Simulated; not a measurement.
Relaxation of C$_{3}$H$_{5}$N$_{2}$O (11 atoms, charge -1, multiplicity 1), to a largest force component of 0.02 eV/Å in at most 40 steps.

Level of theory: RKS r2SCAN/6-31G.

```xyz
11
Properties=species:S:1:pos:R:3:forces:R:3
O 0.343 -0.852 -1.776 1.04 -0.62 -0.97
H -0.068 -0.043 -2.112 -0.49 0.70 -0.24
C -0.939 0.852 0.599 -0.50 1.25 0.51
C 0.347 0.820 1.013 1.08 0.80 0.76
N 0.921 -0.417 0.531 0.41 0.36 0.40
C -0.116 -0.923 -0.371 -0.21 -2.11 0.07
N -1.301 -0.189 -0.190 -1.46 -0.58 -0.59
H -1.674 1.608 0.848 -0.10 0.16 0.09
H 0.915 1.459 1.668 0.04 0.15 0.22
H 1.796 -0.295 0.023 0.21 -0.15 -0.09
H -0.225 -2.019 -0.233 -0.02 0.04 -0.18
```

Where does it end, and by what steps?

The run converged. Limits of this set-up: no polarisation functions, an anion without diffuse functions, the dipole of an ion depends on the origin. After 8 steps the energy has fallen by 0.215 eV; H10 moved furthest, 0.14 Å.

| step | energy less start (eV) | largest force component (eV/Å) | accepted |
| --- | --- | --- | --- |
| 0 | 0.0000 | 2.115 | yes |
| 1 | -0.1593 | 0.749 | yes |
| 2 | -0.1966 | 0.498 | yes |
| 3 | -0.2049 | 0.332 | yes |
| 4 | -0.2105 | 0.188 | yes |
| 5 | -0.2141 | 0.070 | yes |
| 6 | -0.2149 | 0.036 | yes |
| 7 | -0.2151 | 0.022 | yes |
| 8 | -0.2152 | 0.012 | yes |

```xyz
11
Properties=species:S:1:pos:R:3
O 0.404 -0.784 -1.837
H -0.168 -0.033 -2.119
C -0.939 0.883 0.590
C 0.380 0.884 0.967
N 0.907 -0.412 0.561
C -0.120 -0.967 -0.343
N -1.334 -0.245 -0.136
H -1.681 1.640 0.834
H 0.916 1.496 1.682
H 1.821 -0.400 0.106
H -0.186 -2.062 -0.303
```

Whether the end is a true minimum wasn't checked by a vibrational analysis.

The run took 31 s on 1 thread of Intel(R) Xeon(R) Processor @ 2.70GHz (shared host), peak memory 0.15 GiB.
